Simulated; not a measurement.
Consider the substitution at a C–N bond: `NCC1CO1` + `O=CO` → `O=COCC1CO1` + NH₃.

Gas-phase electronic energies from the program, PBE0-D4/def2-TZVP geometries. CCSD(T)/CBS adds triple-zeta CCSD(T) − MP2 to the extrapolated MP2 energy (def2 sets, frozen cores). This one scheme is used for every species. Functionals use def2-TZVPP. B3LYP here is the variant with VWN-RPA as its local correlation; programs differ in this. One conformer a species, not always the lowest.

Problem. Is it downhill or uphill in electronic energy at CCSD(T)/CBS, and by how much? (Best estimate.)

Solution. The calculation gave: Nearly level: ΔE = -0.1 kcal/mol.

Problem. What do these levels give: PBE-D4, r2SCAN-D4, B3LYP-D4, B2PLYP, PBE, r2SCAN, B3LYP, MP2/def2-TZVPP, SCS-MP2/def2-TZVPP, MP2/def2-QZVPP, SCS-MP2/def2-QZVPP, CCSD/CBS(def2)? (Best estimate.)

Solution. The calculation gave: PBE-D4 1.1, r2SCAN-D4 0.1, B3LYP-D4 0.1, B2PLYP 0.6, PBE 1.8, r2SCAN 0.3, B3LYP 1.1, MP2/def2-TZVPP 0.5, SCS-MP2/def2-TZVPP 0.4, MP2/def2-QZVPP 0.4, SCS-MP2/def2-QZVPP 0.4, CCSD/CBS(def2) 0.4 kcal/mol.

Largest T1 diagnostic among the species: 0.016.

The D4 term adds −1.1 kcal/mol with B3LYP and −0.6 kcal/mol with PBE0; it sums over pairs of atoms, weighted by their polarisabilities, and B3LYP, whose exchange is more repulsive, gets the larger term.

Wall-clock times of runs on species here (4 to 13 atoms): PBE-D4/def2-TZVPP single point (4 runs), 1 to 3.3 s each on 2 to 4 threads, plus one NVIDIA H100 GPU for one of the runs; CCSD(T)/def2-QZVPP single point (2 runs), 10 s to 8 min each on 2 threads. They ran on various AMD EPYC processors. The hosts and some GPUs were shared, and the program was a development build.
